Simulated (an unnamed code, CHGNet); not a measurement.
## Equilibrium volume per atom of 1T (CdI2-type) CdI2 at several levels of theory

No measured value is used here.

| level (code) | value (Å³/atom) |
|---|---|
| CHGNet 0.3.0 (CHGNet) | 41.37 |
| PBE (unnamed code) | 42.29 |
| PBE-D3(BJ) (unnamed code) | 35.45 |
| HSE06 (unnamed code) | [?] |

Problem. Fill in the missing entries.

Solution. 
- HSE06 (unnamed code), value (Å³/atom): 40.65

PBE, HSE06: the cell comes from a level without a dispersion term, which matters for the spacing of layers, chains or molecules. Cutoffs and k meshes differ between the levels. The unnamed code's density-functional and Hartree–Fock values are scalar-relativistic unless marked +SOC, with PAW data made under PBE.

Machine-learned potentials (CHGNet 0.3.0) are trained on DFT data, which may include these solids.
